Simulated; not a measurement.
hcp Re, treated with HSE06 (PAW).

An unreconstructed slab of the (11-20) face, at its r²SCAN geometry and not relaxed again under HSE06 (forces up to about 0.5 eV/Å remain), has 16 atoms, two equal faces of 21.313 Å² each and an energy of -173896.8202 eV. A bulk cell of 4 atoms with the same orientation and in-plane k mesh has -43476.4252 eV. Energies are extrapolated to zero smearing.

Settings: plane-wave cutoff 500 eV, 6×6×1 k mesh (along the axes of the cell as run), Fermi–Dirac smearing 0.1 eV, scalar-relativistic PAW data made under PBE.

Worked out: γ = (E_slab − N E_bulk per atom)/2A = [-173896.8202 − 16 × (-43476.4252/4)]/(2 × 21.313) = 0.2083 eV/Å². With 16.022 J/m² per eV/Å² this is 3.34 J/m², or 4.44 eV per surface cell and face.

Note: exact exchange on metals is sensitive to the k mesh and can open a false gap; the run warned that the count of filled bands differs between k points; the run warned that its SCF threshold was loose for the stress; the run warned that its exchange threshold was loose for the stress.
